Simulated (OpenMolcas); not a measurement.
# HF/ANO-S-MB run of C3H6O (oxetane)

Wanted: the energy of C3H6O (oxetane). 

The calculation is run with OpenMolcas 26.06.

**1. The molecule**

C3H6O has 10 atoms, charge 0, and is taken as a singlet. SMILES: `C1COC1`. The coordinates come from a GFN2-xTB relaxation.

Bond lengths: C1–C2 1.531 Å, C2–O3 1.430 Å, C1–C4 1.531 Å, O3–C4 1.429 Å, C1–H5 1.086 Å, C1–H6 1.087 Å, C2–H7 1.094 Å, C2–H8 1.093 Å, C4–H9 1.094 Å, C4–H10 1.094 Å. Some angles: C1–C2–O3 91.5°, C2–C1–C4 84.7°, C2–O3–C4 92.3°, C1–C4–O3 91.5°, C1–C2–H7 115.6°, C1–C2–H8 115.8°, O3–C2–H7 111.6°, O3–C2–H8 111.7°, C2–C1–H5 115.0°, C2–C1–H6 115.3°.

**2. A single-point energy at HF/ANO-S-MB**

The input, step1.inp:

```
&gateway
 coord
 10
 bohr
 C     -1.13109557     0.97668605    -0.14295778
 C     -0.79805024    -1.88549314     0.11551896
 O      1.89120011    -1.63572804     0.20104796
 C      1.75735081     1.05482623     0.00238105
 H     -1.92657578     1.60142951    -1.92967493
 H     -2.11146659     1.89012297     1.41274035
 H     -1.54025907    -2.71782301     1.85593782
 H     -1.40983018    -3.01333838    -1.50408971
 H      2.54168164     1.98181248     1.67545008
 H      2.72706377     1.74750534    -1.68633490
 basis
 ANO-S-MB
 group
 NoSym

&seward

&scf
 prorbitals
 1 1
```

Run with:

```bash
$ export MOLCAS_MEM=1860
$ pymolcas step1.inp > step1.log
```

Output:

```text
--- Start Module: gateway ---

                                              &GATEWAY

                       available to each process: 1.9 GB of memory, 1 thread

++    Symmetry information:
      ---------------------

                    Character Table for C1

                             E
                    a        1  x, y, xy, Rz, z, xz, Ry, yz, Rx, I
--

++    Basis set information:
      ----------------------

      Basis set label: C.ANO-S...2S1P.

      Electronic valence basis set:
      ------------------
      Associated Effective Charge   6.000000 au
      Associated Actual Charge      6.000000 au
      Nuclear Model: Point charge

      Shell  nPrim  nBasis  Cartesian Spherical Contaminant
         s      10       2        X
         p       6       1        X

      Basis set label: O.ANO-S...2S1P.

      Electronic valence basis set:
      ------------------
      Associated Effective Charge   8.000000 au
      Associated Actual Charge      8.000000 au
      Nuclear Model: Point charge

      Shell  nPrim  nBasis  Cartesian Spherical Contaminant
         s      10       2        X
         p       6       1        X

      Basis set label: C.ANO-S...2S1P.

      Electronic valence basis set:
      ------------------
      Associated Effective Charge   6.000000 au
      Associated Actual Charge      6.000000 au
      Nuclear Model: Point charge

      Shell  nPrim  nBasis  Cartesian Spherical Contaminant
         s      10       2        X
         p       6       1        X

      Basis set label: H.ANO-S...1S.

      Electronic valence basis set:
      ------------------
      Associated Effective Charge   1.000000 au
      Associated Actual Charge      1.000000 au
      Nuclear Model: Point charge

      Shell  nPrim  nBasis  Cartesian Spherical Contaminant
         s       7       1        X
--

++    Molecular structure info:
      -------------------------

                    ************************************************
                    **** Cartesian Coordinates / bohr, angstrom ****
                    ************************************************

     Center  Label                x              y              z                     x              y              z
        1      C1              -1.131096       0.976686      -0.142958             -0.598550       0.516840      -0.075650
        2      C2              -0.798050      -1.885493       0.115519             -0.422310      -0.997760       0.061130
        3      O3               1.891200      -1.635728       0.201048              1.000780      -0.865590       0.106390
        4      C4               1.757351       1.054826       0.002381              0.929950       0.558190       0.001260
        5      H5              -1.926576       1.601430      -1.929675             -1.019500       0.847440      -1.021140
        6      H6              -2.111467       1.890123       1.412740             -1.117340       1.000210       0.747590
        7      H7              -1.540259      -2.717823       1.855938             -0.815070      -1.438210       0.982120
        8      H8              -1.409830      -3.013338      -1.504090             -0.746050      -1.594590      -0.795930
        9      H9               2.541682       1.981812       1.675450              1.345000       1.048730       0.886610
       10      H10              2.727064       1.747505      -1.686335              1.443100       0.924740      -0.892370

                    ***************************************
                    *    InterNuclear Distances / bohr    *
                    ***************************************

               1 C1            2 C2            3 O3            4 C4            5 H5            6 H6
    1 C1       0.000000
    2 C2       2.893061        0.000000
    3 O3       4.009653        2.702178        0.000000
    4 C4       2.893156        3.897224        2.701197        0.000000
    5 H5       2.053156        4.197025        5.440090        4.195585        0.000000
    6 H6       2.053215        4.202752        5.470024        4.201736        3.359951        0.000000
    7 H7       4.220473        2.067052        3.960366        5.342545        5.756392        4.664319
    8 H8       4.225005        2.066263        3.962588        5.371262        4.663071        5.748402
    9 H9       4.219737        5.342588        3.960251        2.067278        5.753863        4.661460
   10 H10      4.226295        5.373247        3.963225        2.066860        4.662286        5.747694

               7 H7            8 H8            9 H9           10 H10
    7 H7       0.000000
    8 H8       3.375519        0.000000
    9 H9       6.227471        7.118669        0.000000
   10 H10      7.120175        6.309734        3.375035        0.000000

                    *******************************************
                    *    InterNuclear Distances / angstrom    *
                    *******************************************

               1 C1            2 C2            3 O3            4 C4            5 H5            6 H6
    1 C1       0.000000
    2 C2       1.530942        0.000000
    3 O3       2.121817        1.429931        0.000000
    4 C4       1.530992        2.062322        1.429412        0.000000
    5 H5       1.086484        2.220970        2.878772        2.220208        0.000000
    6 H6       1.086514        2.224000        2.894612        2.223463        1.778009        0.000000
    7 H7       2.233378        1.093837        2.095736        2.827153        3.046151        2.468251
    8 H8       2.235776        1.093419        2.096911        2.842349        2.467591        3.041923
    9 H9       2.232989        2.827176        2.095675        1.093956        3.044813        2.466739
   10 H10      2.236459        2.843400        2.097248        1.093735        2.467176        3.041549

               7 H7            8 H8            9 H9           10 H10
    7 H7       0.000000
    8 H8       1.786248        0.000000
    9 H9       3.295435        3.767038        0.000000
   10 H10      3.767835        3.338967        1.785992        0.000000

                    **************************************
                    *    Valence Bond Angles / degree    *
                    **************************************
                          Atom centers                 Phi
                      2 C2       1 C1       4 C4        84.68
                      2 C2       1 C1       5 H5       115.05
                      2 C2       1 C1       6 H6       115.30
                      4 C4       1 C1       5 H5       114.98
                      4 C4       1 C1       6 H6       115.25
                      5 H5       1 C1       6 H6       109.82
                      1 C1       2 C2       3 O3        91.49
                      1 C1       2 C2       7 H7       115.61
                      1 C1       2 C2       8 H8       115.84
                      3 O3       2 C2       7 H7       111.59
                      3 O3       2 C2       8 H8       111.71
                      7 H7       2 C2       8 H8       109.50
                      2 C2       3 O3       4 C4        92.32
                      1 C1       4 C4       3 O3        91.50
                      1 C1       4 C4       9 H9       115.57
                      1 C1       4 C4      10 H10      115.88
                      3 O3       4 C4       9 H9       111.61
                      3 O3       4 C4      10 H10      111.76
                      9 H9       4 C4      10 H10      109.45

           ***************************************************************
           *              Valence Dihedral Angles / degree               *
           ***************************************************************
                    Atom centers                       Phi1     Phi2     Theta
           4 C4       1 C1       2 C2       7 H7         84.68   115.61   114.14
           4 C4       1 C1       2 C2       8 H8         84.68   115.84  -115.81
           5 H5       1 C1       2 C2       7 H7        115.05   115.61  -130.74
           5 H5       1 C1       2 C2       8 H8        115.05   115.84    -0.68
           6 H6       1 C1       2 C2       7 H7        115.30   115.61    -1.33
           6 H6       1 C1       2 C2       8 H8        115.30   115.84   128.73
           2 C2       1 C1       4 C4       3 O3         84.68    91.50     0.74
           2 C2       1 C1       4 C4       9 H9         84.68   115.57  -114.16
           2 C2       1 C1       4 C4      10 H10        84.68   115.88   115.88
           5 H5       1 C1       4 C4       9 H9        114.98   115.57   130.64
           5 H5       1 C1       4 C4      10 H10       114.98   115.88     0.68
           6 H6       1 C1       4 C4       9 H9        115.25   115.57     1.35
           6 H6       1 C1       4 C4      10 H10       115.25   115.88  -128.61
           3 O3       2 C2       1 C1       4 C4         91.49    84.68    -0.74
           3 O3       2 C2       1 C1       5 H5         91.49   115.05   114.39
           3 O3       2 C2       1 C1       6 H6         91.49   115.30  -116.20
           1 C1       2 C2       3 O3       4 C4         91.49    92.32     0.79
           4 C4       3 O3       2 C2       7 H7         92.32   111.59  -117.59
           4 C4       3 O3       2 C2       8 H8         92.32   111.71   119.45
           2 C2       3 O3       4 C4       9 H9         92.32   111.61   117.56
           2 C2       3 O3       4 C4      10 H10        92.32   111.76  -119.51
           3 O3       4 C4       1 C1       5 H5         91.50   114.98  -114.46
           3 O3       4 C4       1 C1       6 H6         91.50   115.25   116.25
           1 C1       4 C4       3 O3       2 C2         91.50    92.32    -0.79
--

            Nuclear Potential Energy            129.01740562 au

--- Stop Module: gateway /rc=_RC_ALL_IS_WELL_ ---

--- Start Module: seward ---

                                              &SEWARD

                       available to each process: 1.9 GB of memory, 1 thread

               SEWARD will generate:
                  Multipole Moment integrals up to order  2
                  Kinetic Energy integrals
                  Nuclear Attraction integrals (point charge)
                  One-Electron Hamiltonian integrals
                  Velocity integrals
                  Orbital angular momentum around (  0.4558  -0.3947   0.0472 )
                  Velocity quadrupole around (  0.4558  -0.3947   0.0472 )
                  Two-Electron Repulsion integrals

                   Integrals are discarded if absolute value <: 1.00E-14
                   Integral cutoff threshold is set to       <: 1.00E-16

            Nuclear Potential Energy            129.01740562 au

      Basis set specifications :
      Symmetry species         a
      Basis functions           26

--- Stop Module: seward /rc=_RC_ALL_IS_WELL_ ---

--- Start Module: scf ---

                                                &SCF

                       available to each process: 1.9 GB of memory, 1 thread

++    Input section:
      --------------

      Header of the integral files:

      Cartesian coordinates in angstrom:
      -----------------------------------------------------
      No.  Label        X            Y            Z
      -----------------------------------------------------
       1   C1        -0.59855000   0.51684000  -0.07565000
       2   C2        -0.42231000  -0.99776000   0.06113000
       3   O3         1.00078000  -0.86559000   0.10639000
       4   C4         0.92995000   0.55819000   0.00126000
       5   H5        -1.01950000   0.84744000  -1.02114000
       6   H6        -1.11734000   1.00021000   0.74759000
       7   H7        -0.81507000  -1.43821000   0.98212000
       8   H8        -0.74605000  -1.59459000  -0.79593000
       9   H9         1.34500000   1.04873000   0.88661000
      10   H10        1.44310000   0.92474000  -0.89237000
      -----------------------------------------------------
      Nuclear repulsion energy =  129.01740562
--

++    Orbital specifications:
      -----------------------

      Symmetry species               1
                                     a
      Frozen orbitals                0
      Occupied orbitals             16
      Secondary orbitals            10
      Deleted orbitals               0
      Total number of orbitals      26
      Number of basis functions     26
--

      Molecular charge                           0.000

++    Optimization specifications:
      ----------------------------

      SCF Algorithm: Conventional
      Minimized density differences are used
      Number of density matrices in core                 5
      Maximum number of NDDO SCF iterations            400
      Maximum number of HF SCF iterations              400
      Threshold for SCF energy change             1.00E-09
      Threshold for density matrix                1.00E-04
      Threshold for Fock matrix                   1.50E-04
      Threshold for linear dependence             1.00E-09
      Threshold at which DIIS is turned on        1.50E-01
      Maximum depth in the DIIS procedure                5
      Maximum depth in the BFGS Hessian update          30
      Threshold at which QNR/C2DIIS is turned on  7.50E-02
      Threshold for Norm(delta) (QNR/C2DIIS)      1.00E-03
      All orbitals punched on: SCFORB
--

      Input vectors read from INPORB
      Orbital file label: *Guess orbitals

++ Convergence information
                                   SCF        iterations: Energy and convergence statistics

Iter     Tot. SCF        One-elec.       Two-elec.     Energy      Max Dij or  Max Fij      DNorm      TNorm      AccCon     Time
         Energy          Energy          Energy        Change      Delta Norm                                                in Sec.
   1  -191.137009001  -509.683758453   189.529343833   0.00E+00    4.42E-01*   1.87E-01*    7.66E+00   6.48E+01   None         0.
   2  -191.501496891  -512.736221214   192.217318704  -3.64E-01*   8.88E-02*   5.05E-02*    2.53E+00   6.53E+01   EDIIS        0.
   3  -191.528883360  -512.469489718   191.923200738  -2.74E-02*   2.32E-02*   1.66E-02*    4.67E-01   6.53E+01   c2DIIS       0.
   4  -191.531464173  -512.490704067   191.941834274  -2.58E-03*   6.67E-03*   4.00E-03*    7.15E-02   6.53E+01   QNRc2DIIS    0.
   5  -191.531597507  -512.486319600   191.937316474  -1.33E-04*   3.61E-03*   1.17E-03*    1.26E-02   6.53E+01   QNRc2DIIS    0.
   6  -191.531614427  -512.484292793   191.935272747  -1.69E-05*   3.40E-04    1.87E-04*    2.30E-03   6.53E+01   QNRc2DIIS    0.
   7  -191.531614797  -512.484146822   191.935126406  -3.70E-07*   2.33E-04    6.32E-05     4.01E-04   6.53E+01   QNRc2DIIS    0.
   8  -191.531614862  -512.484197442   191.935176961  -6.51E-08*   2.47E-05    7.02E-06     1.88E-04   6.53E+01   QNRc2DIIS    0.
   9  -191.531614863  -512.484191816   191.935171334  -8.12E-10    1.81E-06    8.48E-07     4.55E-05   6.53E+01   QNRc2DIIS    0.

       Convergence after   9 Iterations
--

 *****************************************************************************************************************************
 *                                             SCF/KS-DFT Program, Final results                                             *
 *                                                       Final Results                                                       *
 *****************************************************************************************************************************

::    Total SCF energy                               -191.5316148627
      One-electron energy                            -512.4841918159
      Two-electron energy                             191.9351713338
      Nuclear repulsion energy                        129.0174056194
      Kinetic energy (interpolated)                   191.0339378769
      Virial theorem                                    1.0026051758
      Total spin, S(S+1)                                0.0000000000
      Total spin, S                                     0.0000000000
      Max non-diagonal density matrix element           0.0000016380
      Max non-diagonal Fock matrix element              0.0000002018

      All orbitals with orbital energies smaller than  E(LUMO)+0.5 are printed

++    Molecular orbitals:
      -------------------

      Title: SCF orbitals

      Molecular orbitals for symmetry species 1: a

          Orbital            1         2         3         4         5         6         7         8         9        10
          Energy          -20.5466  -11.4736  -11.4735  -11.4264   -1.4661   -1.0982   -1.0177   -0.8391   -0.7488   -0.7393
          Occ. No.          2.0000    2.0000    2.0000    2.0000    2.0000    2.0000    2.0000    2.0000    2.0000    2.0000

          Orbital           11        12        13        14        15        16        17        18        19        20
          Energy           -0.6538   -0.6390   -0.6161   -0.5688   -0.5294   -0.4707    0.2485    0.3234    0.4291    0.4357
          Occ. No.          2.0000    2.0000    2.0000    2.0000    2.0000    2.0000    0.0000    0.0000    0.0000    0.0000

          Orbital           21        22        23        24        25        26
          Energy            0.4726    0.5333    0.5529    0.5569    0.6383    0.6754
          Occ. No.          0.0000    0.0000    0.0000    0.0000    0.0000    0.0000

--

++    Molecular charges:
      ------------------

      Mulliken charges per centre and basis function type
      ---------------------------------------------------

                C1      C2      O3      C4      H5      H6      H7      H8      H9      H10
      1s       2.0003  2.0001  2.0002  2.0001  0.7748  0.7752  0.7799  0.7795  0.7801  0.7796
      2s       1.2486  1.2245  1.8122  1.2243  0.0000  0.0000  0.0000  0.0000  0.0000  0.0000
      2px      1.0103  0.8077  1.3364  1.0005  0.0000  0.0000  0.0000  0.0000  0.0000  0.0000
      2pz      1.2019  1.2036  1.9382  1.2028  0.0000  0.0000  0.0000  0.0000  0.0000  0.0000
      2py      0.9908  1.0254  1.2698  0.8333  0.0000  0.0000  0.0000  0.0000  0.0000  0.0000
      Total    6.4518  6.2613  8.3568  6.2611  0.7748  0.7752  0.7799  0.7795  0.7801  0.7796

      N-E     -0.4518 -0.2613 -0.3568 -0.2611  0.2252  0.2248  0.2201  0.2205  0.2199  0.2204

      Total electronic charge=   32.000000

      Total            charge=   -0.000000
--

++    Static properties:
      ------------------

      LoProp Charges per center

                   C1       C2       O3       C4       H5       H6       H7       H8       H9       H10
      Nuclear      6.0000   6.0000   8.0000   6.0000   1.0000   1.0000   1.0000   1.0000   1.0000   1.0000
      Electronic  -6.2909  -6.1255  -8.2770  -6.1254  -0.8563  -0.8565  -0.8672  -0.8669  -0.8674  -0.8669

      Total       -0.2909  -0.1255  -0.2770  -0.1254   0.1437   0.1435   0.1328   0.1331   0.1326   0.1331
--

++    Natural Bond Order analysis
      ---------------------------
      Based on LoProp computed density
      -------------------------------------------------------------------------------------
      Atom A       Atom B       Bond Order
      -------------------------------------------------------------------------------------
      NBO located      0.997 non-bonded electrons on atom C1
      NBO located      0.997 non-bonded electrons on atom C2
      NBO located      0.999 non-bonded electrons on atom O3
      NBO located      0.919 non-bonded electrons on atom O3
      NBO located      0.997 non-bonded electrons on atom C4
      The remaining   13.580 electrons are to be considered as diffuse
--

++    Molecular properties:
      ---------------------

      Charge (e):
                      =   -0.0000
      Dipole Moment (debye):
      Origin of the operator (angstrom)=    0.2412   -0.2089    0.0250
                   X= -1.3152E+00               Y=  1.1383E+00               Z= -1.3443E-01           Total=  1.7445E+00
      Quadrupole Moment (debye*angstrom):
      Origin of the operator (angstrom)=    0.2412   -0.2089    0.0250
                  XX= -3.2278E+01              XY=  1.8770E+00              XZ= -2.2890E-01              YY= -3.1725E+01
                  YZ=  1.8775E-01              ZZ= -3.0341E+01
      In traceless form (debye*angstrom)
                  XX= -1.2452E+00              XY=  2.8155E+00              XZ= -3.4335E-01              YY= -4.1548E-01
                  YZ=  2.8162E-01              ZZ=  1.6606E+00
--

--- Stop Module: scf /rc=_RC_ALL_IS_WELL_ ---

.##################.
.# Happy landing! #.
.##################.

    Timing: Wall=1.56 User=1.23 System=0.32
```

Run time: 1.8 s. Hardware: 1 thread of Arm Neoverse V2, shared host; peak memory 0.37 GiB.

**3. Summary of results**

At HF/ANO-S-MB:

| quantity | value |
| --- | --- |
| total energy | -191.53161 Eh |
| dipole moment | 1.74 D |
| HOMO energy | -12.81 eV |
| LUMO energy | 6.76 eV |
| HOMO–LUMO gap | 19.57 eV |

Mulliken charges run from -0.45 on C1 to +0.23 on H5; they depend strongly on the basis.
